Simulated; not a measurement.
Input (B3LYP-D3(BJ)/def2-TZVP):

Input:
```yaml
crystal:
  periodic: [false, false, false]
  atoms:
    - {symbol: P, position_ang: [0.00948359, 0.00238386, 0.58802436]}
    - {symbol: H, position_ang: [0.00248746, 1.14714022, -0.19467742]}
    - {symbol: H, position_ang: [0.98620771, -0.59384209, -0.19535914]}
    - {symbol: H, position_ang: [-1.01278220, -0.57521980, -0.14984640]}
basis:
  gaussian:
    orbitals: def2-TZVP
hamiltonian:
  xc: b3lyp
  dispersion: d3bj
relax: {f_tol: 0.002, max_steps: 150}
```

End of the output:

```
integrals: 0.01 GiB planned
414 factors; their error is unknown
mean field: 0.10 GiB planned
mean field evaluation 16: about -9338.3022 eV, gradient 1.6e-5 eV
mean field -9338.30218019 eV, -343.1762753936 hartree, gradient 2.3e-5 eV, S^2 0.000000; 0 other end points of the search recorded, 0 dependent functions left out
the calculation of the forces begins
reference -9338.30237628 eV, -343.1762825997 hartree; 9, 9 occupied and 46, 46 virtual orbitals, 414 factors
relax step   2: F+E_penalty+E_count = -9338.36742349 eV  Δ(F+E_penalty+E_count) = -3.292e-2 eV  max|allowed force component| = 4.519e-1 eV/Å  Δτ_max = 0.0341 Å  (24 SCF iters, accepted)
these checks for a lower state are left out or cut short: starts, cluster_reference, orbital_swaps, neighbouring_geometries, increment
integrals: 0.01 GiB planned
414 factors; their error is unknown
mean field: 0.10 GiB planned
mean field -9338.30522614 eV, -343.1763873300 hartree, gradient 2.4e-5 eV, S^2 0.000000; 0 other end points of the search recorded, 0 dependent functions left out
the calculation of the forces begins
reference -9338.30542236 eV, -343.1763945410 hartree; 9, 9 occupied and 46, 46 virtual orbitals, 414 factors
relax step   3: F+E_penalty+E_count = -9338.37049030 eV  Δ(F+E_penalty+E_count) = -3.067e-3 eV  max|allowed force component| = 7.638e-2 eV/Å  Δτ_max = 0.0204 Å  (24 SCF iters, accepted)
these checks for a lower state are left out or cut short: starts, cluster_reference, orbital_swaps, neighbouring_geometries, increment
integrals: 0.01 GiB planned
414 factors; their error is unknown
mean field: 0.10 GiB planned
mean field evaluation 32: about -9338.3067 eV, gradient 2.4e-5 eV
mean field -9338.30670703 eV, -343.1764417518 hartree, gradient 2.4e-5 eV, S^2 0.000000; 0 other end points of the search recorded, 0 dependent functions left out
the calculation of the forces begins
reference -9338.30690358 eV, -343.1764489748 hartree; 9, 9 occupied and 46, 46 virtual orbitals, 414 factors
relax step   4: F+E_penalty+E_count = -9338.37193283 eV  Δ(F+E_penalty+E_count) = -1.443e-3 eV  max|allowed force component| = 4.515e-3 eV/Å  Δτ_max = 0.0107 Å  (24 SCF iters, accepted)
these checks for a lower state are left out or cut short: starts, cluster_reference, orbital_swaps, neighbouring_geometries, increment
integrals: 0.01 GiB planned
414 factors; their error is unknown
mean field: 0.10 GiB planned
mean field -9338.30670853 eV, -343.1764418070 hartree, gradient 2.4e-5 eV, S^2 0.000000; 0 other end points of the search recorded, 0 dependent functions left out
the calculation of the forces begins
reference -9338.30690507 eV, -343.1764490294 hartree; 9, 9 occupied and 46, 46 virtual orbitals, 414 factors
relax step   5: F+E_penalty+E_count = -9338.37193616 eV  Δ(F+E_penalty+E_count) = -3.331e-6 eV  max|allowed force component| = 3.267e-5 eV/Å  Δτ_max = 0.0005 Å  (14 SCF iters, accepted)
integrals: 0.01 GiB planned
414 factors; their error is unknown
mean field: 0.10 GiB planned
mean field -9338.30670853 eV, -343.1764418070 hartree, gradient 2.4e-5 eV, S^2 0.000000; 1 other end points of the search recorded, 0 dependent functions left out
the calculation of the forces begins
reference -9338.30690507 eV, -343.1764490294 hartree; 9, 9 occupied and 46, 46 virtual orbitals, 414 factors
Total energy: -9338.37213269 eV, -343.1788461006 hartree
Atom 0 at     0.009541     0.002354     0.588832 Å, force    -0.000002     0.000004     0.000033 eV/Å
Atom 1 at     0.002760     1.184625    -0.195441 Å, force    -0.000002    -0.000008    -0.000009 eV/Å
Atom 2 at     1.018604    -0.612916    -0.196107 Å, force     0.000003    -0.000001    -0.000013 eV/Å
Atom 3 at    -1.045508    -0.593601    -0.149142 Å, force     0.000002     0.000005    -0.000011 eV/Å
Dipole moment:    -0.002948    -0.001616    -0.128890 e Å
```
